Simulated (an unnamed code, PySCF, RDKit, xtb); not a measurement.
# Solving BNHO−, step by step, part 2 of 2

Only the formula BNHO− is given (charge -1). Aim: find the structure of lowest free energy at 400 K, then its properties.

xtb, the unnamed code and PySCF; isolated molecules.

### Step 13. Density, orbitals and dipole (PBE0/def2-TZVPD)

Contents of input.yaml:

```yaml
crystal:
  periodic: [false, false, false]
  atoms:
    - {symbol: B, position_ang: [-1.423885, 3.349459, 0.107257]}
    - {symbol: "N", position_ang: [-2.068656, 2.711700, -0.877840]}
    - {symbol: O, position_ang: [-0.773473, 4.019220, 0.951869]}
    - {symbol: H, position_ang: [-2.667684, 1.920979, -0.674590]}
basis:
  gaussian: {orbitals: def2-TZVPD}
total_charge: -1
hamiltonian: {xc: {name: PBE0}}
output: {forces: true, orbitals: {seedname: orbitals}}
```

The run is started by

```bash
dft run input.yaml --threads 1 --pin off --max-ram 2610MiB --events-out events.jsonl --progress --plain --runs-dir runs
```

The program printed (excerpt; [...] marks lines left out):

```text
Warning: RAYON_NUM_THREADS=1 ignored (pool sized by the plan → 1); use --threads N
Functional definition: PBE0
  name "PBE0"
[...]
579 factors; their error is unknown
[...]
mean field -4229.06806621 eV, -155.4153848679 hartree, gradient 3.9e-5 eV, S^2 0.000000; 0 other end points of the search recorded, 0 dependent functions left out
[...]
reference -4229.06809572 eV, -155.4153859523 hartree; 11, 11 occupied and 112, 112 virtual orbitals, 579 factors
Total energy: -4229.06809572 eV, -155.4153859523 hartree
Atom 0 at    -1.423885     3.349459     0.107257 Å, force     0.035349     0.015909     0.161532 eV/Å
Atom 1 at    -2.068656     2.711700    -0.877840 Å, force    -0.077303    -0.096905    -0.002748 eV/Å
Atom 2 at    -0.773473     4.019220     0.951869 Å, force    -0.106583    -0.103476    -0.173830 eV/Å
Atom 3 at    -2.667684     1.920979    -0.674590 Å, force     0.148537     0.184472     0.015046 eV/Å
Dipole moment:    -0.158441    -0.219255     0.110817 e Å
```

Wall time 4.2 s (1 thread of Intel Xeon at 2.50GHz (Skylake/Cascade Lake), shared host).

### Step 14. Frequencies after a tight-binding relaxation (GFN2-xTB)

Contents of start.xyz:

```xyz
4
c938a
B     -1.423885     3.349459     0.107257
N     -2.068656     2.711700    -0.877840
O     -0.773473     4.019220     0.951869
H     -2.667684     1.920979    -0.674590
```

The run is started by

```bash
xtb start.xyz --gfn 2 --ohess tight --chrg -1
```

The program printed (excerpt; [...] marks lines left out):

```text
* xtb version 6.7.1
[...]
          :  # basis functions                  13          :
[...]
          :  # electrons                        16          :
[...]
          :  Hamiltonian                  GFN2-xTB          :
[...]
          :  net charge                         -1          :
          :  unpaired electrons                  0          :
[...]
   *** convergence criteria satisfied after 12 iterations ***
[...]
   *** GEOMETRY OPTIMIZATION CONVERGED AFTER 8 ITERATIONS ***
[...]
   *** convergence criteria satisfied after 3 iterations ***
[...]
         ::                     SUMMARY                     ::
         :::::::::::::::::::::::::::::::::::::::::::::::::::::
         :: total energy              -8.962416915486 Eh    ::
         :: gradient norm              0.000097777133 Eh/a0 ::
         :: HOMO-LUMO gap              6.669542297890 eV    ::
         ::.................................................::
         :: SCC energy                -9.050385242611 Eh    ::
         :: -> isotropic ES            0.254612474637 Eh    ::
         :: -> anisotropic ES          0.005716754369 Eh    ::
         :: -> anisotropic XC          0.001258227666 Eh    ::
         :: -> dispersion             -0.001427678540 Eh    ::
         :: repulsion energy           0.087968327126 Eh    ::
         :: add. restraining           0.000000000000 Eh    ::
         :: total charge              -1.000000000000 e     ::
         :::::::::::::::::::::::::::::::::::::::::::::::::::::
[...]
         8        2.0000           -0.0854206              -2.3244 (HOMO)
         9                          0.1596806               4.3451 (LUMO)
[...]
     #   Z          covCN         q      C6AA      α(0)
     1   5 B        1.630     0.367    34.389    12.358
     2   7 N        1.701    -0.672    40.235     9.377
     3   8 O        0.789    -0.713    29.125     7.234
     4   1 H        0.860     0.019     2.772     2.608
[...]
molecular dipole:
                 x           y           z       tot (Debye)
 q only:        2.567      -6.504      -0.098
   full:        2.468      -6.667       0.116      18.071
molecular quadrupole (traceless):
[...]
          | TOTAL ENERGY               -8.962416915486 Eh   |
          | TOTAL ENTHALPY             -8.939520199692 Eh   |
          | TOTAL FREE ENERGY          -8.967153093717 Eh   |
          | GRADIENT NORM               0.000097781911 Eh/α |
[...]
```

### Step 15. Electronic excitations (TD-B3LYP/def2-SVPD)

An in-house driver calls PySCF's response routines at TD-B3LYP/def2-SVPD; it has no typed input.

The program printed:

```text
coarse grid: 3856 points
cycle   1  E = -155.2027204333  dE =  2.526e-01  |g| = 9.600e-01  |ddm| = 2.801e+00
cycle   2  E = -154.5159864823  dE =  6.867e-01  |g| = 2.004e+00  |ddm| = 3.049e+00
cycle   3  E = -155.3906190367  dE = -8.746e-01  |g| = 2.723e-01  |ddm| = 2.247e+00
cycle   4  E = -155.4035518102  dE = -1.293e-02  |g| = 1.341e-01  |ddm| = 3.245e-01
cycle   5  E = -155.4075049732  dE = -3.953e-03  |g| = 1.376e-02  |ddm| = 1.199e-01
cycle   6  E = -155.4075485030  dE = -4.353e-05  |g| = 3.734e-03  |ddm| = 2.054e-02
cycle   7  E = -155.4075523271  dE = -3.824e-06  |g| = 4.232e-04  |ddm| = 4.967e-03
final grid: 38784 points
cycle   8  E = -155.4378606833  dE = -1.656e-05  |g| = 4.298e-03  |ddm| = 2.827e-02
cycle   9  E = -155.4378447677  dE =  1.592e-05  |g| = 9.813e-03  |ddm| = 9.706e-03
cycle  10  E = -155.4378643978  dE = -1.963e-05  |g| = 2.471e-04  |ddm| = 7.007e-03
cycle  11  E = -155.4378644118  dE = -1.394e-08  |g| = 1.338e-04  |ddm| = 4.427e-04
cycle  12  E = -155.4378644160  dE = -4.229e-09  |g| = 5.499e-05  |ddm| = 1.791e-04
cycle  13  E = -155.4378644166  dE = -5.435e-10  |g| = 1.668e-05  |ddm| = 5.706e-05
converged SCF energy = -155.4378644166

Static polarisability (au): isotropic 35.205, principal 30.240 30.721 44.653

Singlet excitations
state   eV       nm        f      main configurations
  1   3.7640    329.4   0.01758   H->L 1.00
  2   4.5570    272.1   0.01252   H-1->L 0.99
  3   5.7892    214.2   0.00764   H->L+1 0.96
  4   6.4843    191.2   0.08136   H-2->L 0.75, H-1->L+1 0.24
  5   6.4853    191.2   0.01003   H->L+2 0.56, H->L+4 0.29, H-3->L 0.09
  6   6.5895    188.2   0.06839   H-3->L 0.89
  7   6.6581    186.2   0.01105   H-1->L+1 0.72, H-2->L 0.24
  8   6.8223    181.7   0.01284   H->L+4 0.51, H->L+2 0.40

Triplet excitations (Tamm-Dancoff, eV): 3.6326 4.4406 5.6585
```

The roots found:

| excited state | energy (eV) | strength |
| --- | --- | --- |
| 1 | 3.764 | 0.0176 |
| 2 | 4.557 | 0.0125 |
| 3 | 5.789 | 0.0076 |
| 4 | 6.484 | 0.0814 |
| 5 | 6.485 | 0.0100 |
| 6 | 6.590 | 0.0684 |
| 7 | 6.658 | 0.0111 |
| 8 | 6.822 | 0.0128 |

### Step 16. NMR shieldings (GIAO PBE0/pcSseg-1)

An in-house driver calls PySCF's response routines at GIAO PBE0/pcSseg-1; it has no typed input.

The program printed:

```text
coarse grid: 3856 points
cycle   1  E = -155.1269552501  dE =  2.500e-01  |g| = 9.267e-01  |ddm| = 1.790e+00
cycle   2  E = -154.8010434778  dE =  3.259e-01  |g| = 1.586e+00  |ddm| = 1.601e+00
cycle   3  E = -155.2852555014  dE = -4.842e-01  |g| = 2.839e-01  |ddm| = 1.098e+00
cycle   4  E = -155.3020597441  dE = -1.680e-02  |g| = 7.262e-02  |ddm| = 2.093e-01
cycle   5  E = -155.3031013853  dE = -1.042e-03  |g| = 1.849e-02  |ddm| = 5.180e-02
cycle   6  E = -155.3031844745  dE = -8.309e-05  |g| = 3.314e-03  |ddm| = 1.671e-02
cycle   7  E = -155.3031871219  dE = -2.647e-06  |g| = 2.705e-04  |ddm| = 2.821e-03
final grid: 38784 points
cycle   8  E = -155.3292237088  dE = -2.222e-06  |g| = 1.072e-02  |ddm| = 1.278e-02
cycle   9  E = -155.3291494156  dE =  7.429e-05  |g| = 2.232e-02  |ddm| = 1.713e-02
cycle  10  E = -155.3292448871  dE = -9.547e-05  |g| = 7.450e-04  |ddm| = 1.228e-02
cycle  11  E = -155.3292450194  dE = -1.322e-07  |g| = 2.939e-04  |ddm| = 7.021e-04
cycle  12  E = -155.3292450358  dE = -1.643e-08  |g| = 8.048e-05  |ddm| = 1.856e-04
cycle  13  E = -155.3292450370  dE = -1.258e-09  |g| = 1.766e-05  |ddm| = 6.173e-05
cycle  14  E = -155.3292450371  dE = -6.872e-11  |g| = 1.251e-06  |ddm| = 1.364e-05
converged SCF energy = -155.3292450371

GIAO shielding tensors (ppm)
atom      isotropic    diamagn.    paramagn.     s11        s22        s33       span
  0 B       84.230     205.053    -120.823     15.026     18.063    219.601    204.575
  1 N      274.995     327.220     -52.225    217.874    266.481    340.631    122.757
  2 O      226.555     401.625    -175.070     96.154    196.202    387.308    291.153
  3 H       33.122      35.968      -2.846     27.085     27.804     44.478     17.393
```

Isotropic shieldings, averaged over atoms that the bond graph makes equivalent (absolute, not shifts):

| atoms | shielding (ppm) |
| --- | --- |
| B1 | 84.2 |
| N2 | 275.0 |
| O3 | 226.6 |
| H4 | 33.12 |

### Step 17. One electron fewer at the same geometry (PBE0/def2-TZVPD)

Contents of input.yaml:

```yaml
basis:
  gaussian: {orbitals: def2-TZVPD}
crystal:
  periodic: [false, false, false]
  atoms:
    - {symbol: B, position_ang: [-1.423885, 3.349459, 0.107257]}
    - {symbol: "N", position_ang: [-2.068656, 2.711700, -0.877840]}
    - {symbol: O, position_ang: [-0.773473, 4.019220, 0.951869]}
    - {symbol: H, position_ang: [-2.667684, 1.920979, -0.674590]}
magnetization: {spin_polarized: true, initial_magnetization: 1}
hamiltonian: {xc: pbe0}
```

The run is started by

```bash
dft run input.yaml --threads 1 --pin off --max-ram 2610MiB --events-out events.jsonl --progress --plain --runs-dir runs
```

The program printed:

```text
Warning: RAYON_NUM_THREADS=1 ignored (pool sized by the plan → 1); use --threads N
[... 2 set-up lines as earlier in the session ...]
  parameter a = 0.25
  parameter kappa = 0.804
  parameter beta = 0.06672455060314922
  exchange = (1 - a)*pbe_x(kappa = kappa, mu = beta*pi^2/3) + a*exact_x
  correlation = pbe_c(beta = beta)
579 factors; their error is unknown
mean field evaluation 1: about -4220.6017 eV, gradient 4.0e1 eV
mean field evaluation 2: about -4206.5291 eV, gradient 7.1e1 eV
mean field evaluation 4: about -4225.9949 eV, gradient 3.6e0 eV
mean field evaluation 8: about -4226.0549 eV, gradient 1.1e-1 eV
mean field evaluation 16: about -4226.0657 eV, gradient 1.9e-4 eV
mean field -4226.06570281 eV, -155.3050500481 hartree, gradient 3.7e-5 eV, S^2 0.770458; 1 other end points of the search recorded, 0 dependent functions left out
reference -4226.06573806 eV, -155.3050513433 hartree; 11, 10 occupied and 112, 113 virtual orbitals, 579 factors
Total energy: -4226.06573806 eV, -155.3050513433 hartree
```

Run time: 6 s. Hardware: 1 thread of Intel Xeon at 2.50GHz (Skylake/Cascade Lake), shared host.

Difference from the parent: 3.00 eV.

### Step 18. The triplet at the same geometry (PBE0/def2-TZVPD)

Contents of input.yaml:

```yaml
crystal:
  periodic: [false, false, false]
  atoms:
    - symbol: B
      position_ang: [-1.423885, 3.349459, 0.107257]
    - symbol: N
      position_ang: [-2.068656, 2.711700, -0.877840]
    - symbol: O
      position_ang: [-0.773473, 4.019220, 0.951869]
    - symbol: H
      position_ang: [-2.667684, 1.920979, -0.674590]
basis:
  gaussian:
    orbitals: def2-TZVPD
total_charge: -1
magnetization:
  spin_polarized: true
  initial_magnetization: 2
hamiltonian:
  xc: pbe0
```

The run is started by

```bash
dft run input.yaml --threads 1 --pin off --max-ram 2610MiB --events-out events.jsonl --progress --plain --runs-dir runs
```

The program printed (excerpt; [...] marks lines left out):

```text
Warning: RAYON_NUM_THREADS=1 ignored (pool sized by the plan → 1); use --threads N
[... 2 set-up lines as earlier in the session ...]
[...]
579 factors; their error is unknown
[...]
a density is far from that of the atoms, so the factors are made again for it
834 factors; integrals over basis functions are off by at most 1.2e-3 eV
mean field -4225.56066037 eV, -155.2864900805 hartree, gradient 3.1e-5 eV, S^2 2.014647; 0 other end points of the search recorded, 0 dependent functions left out
reference -4225.56068604 eV, -155.2864910242 hartree; 12, 10 occupied and 111, 113 virtual orbitals, 834 factors
Total energy: -4225.56068604 eV, -155.2864910242 hartree
```

Run time: 15 s. Hardware: 1 thread of Intel Xeon at 2.50GHz (Skylake/Cascade Lake), shared host.

It lies 3.51 eV above the singlet.

### Step 19. Stability of the closed-shell solution (PBE0/def2-SVP)

Contents of input.py:

```python
from pyscf import gto, dft

molecule = gto.M(
    atom=[
    ('B', (-1.423885, 3.349459, 0.107257)),
    ('N', (-2.068656, 2.711700, -0.877840)),
    ('O', (-0.773473, 4.019220, 0.951869)),
    ('H', (-2.667684, 1.920979, -0.674590)),
],
    verbose=3,
    spin=0,
    max_memory=1860,
    basis='def2-svp',
    charge=-1,
)

mf = dft.RKS(molecule)
mf.xc = 'pbe0'
mf = mf.density_fit(auxbasis='def2-universal-jkfit')
mf.grids.level = 3
mf.max_cycle = 100
mf.kernel()
if not mf.converged:
    mf = mf.newton().run(mf.mo_coeff, mf.mo_occ)

energy = mf.e_tot
print(f'total energy: {energy:.8f} hartree')
mo_i, mo_e, stable_i, stable_e = mf.stability(internal=True, external=True, return_status=True)
print('stable: internal', stable_i, 'external', stable_e)
```

The run is started by

```bash
OMP_NUM_THREADS=1 python input.py
```

The program printed:

```text
converged SCF energy = -155.211700724981
total energy: -155.21170072 hartree
<class 'pyscf.df.df_jk.DFRKS'> wavefunction is stable in the internal stability analysis
<class 'pyscf.df.df_jk.DFRKS'> wavefunction is stable in the real -> complex stability analysis
<class 'pyscf.df.df_jk.DFRKS'> wavefunction is stable in the RHF/RKS -> UHF/UKS stability analysis
stable: internal True external True
```

### Step 20. Results

This closing draws on all 2 parts.

| quantity | value |
| --- | --- |
| lowest structure found | N=B[O-], singlet, Cs |
| next finalist | N#[B-]O, singlet, 46.0 kcal/mol higher in G |
| share at equilibrium, among the finalists | 100.0 % |
| funnel | 16 starts, 8 minima at GFN2-xTB, 8 screening runs, 3 relaxed, 3 ranked |
| harmonic wavenumbers, lowest and highest (B3LYP-D3(BJ)/def2-SVPD) | 484 and 3622 cm⁻¹ |
| rotational constants, same geometry | 25.5, 0.3121, 0.3083 cm⁻¹ |
| HOMO energy (PBE0/def2-TZVPD) | -0.73 eV |
| LUMO energy (PBE0/def2-TZVPD) | 3.95 eV |
| HOMO–LUMO gap (to an unbound level, set by the basis) (PBE0/def2-TZVPD) | 4.68 eV |
| lowest excitation (TD-B3LYP/def2-SVPD) | 3.76 eV (f = 0.018) |
| strongest of the states computed, same level | 6.48 eV (f = 0.081) |
| lowest triplet excitation, same level, Tamm-Dancoff | 3.63 eV |
| vertical detachment energy | 3.00 eV |
| vertical triplet less singlet | +3.51 eV |

In words: `N=B[O-]` comes out lowest. The margin of 46.0 kcal/mol over the next finalist is beyond the usual error of the last level; it says nothing of structures that weren't ranked. r2SCAN-D4/def2-SVPD, B3LYP-D3(BJ)/def2-SVPD, HF/def2-TZVPPD and MP2/def2-TZVPPD already put its bonding pattern lowest among the structures in one piece. In an anion, excitations above the detachment energy lie in the continuum and hang on the basis, so they needn't be bound states. Lowest found is not proven lowest: the search is finite, and each finalist counts with one conformer.
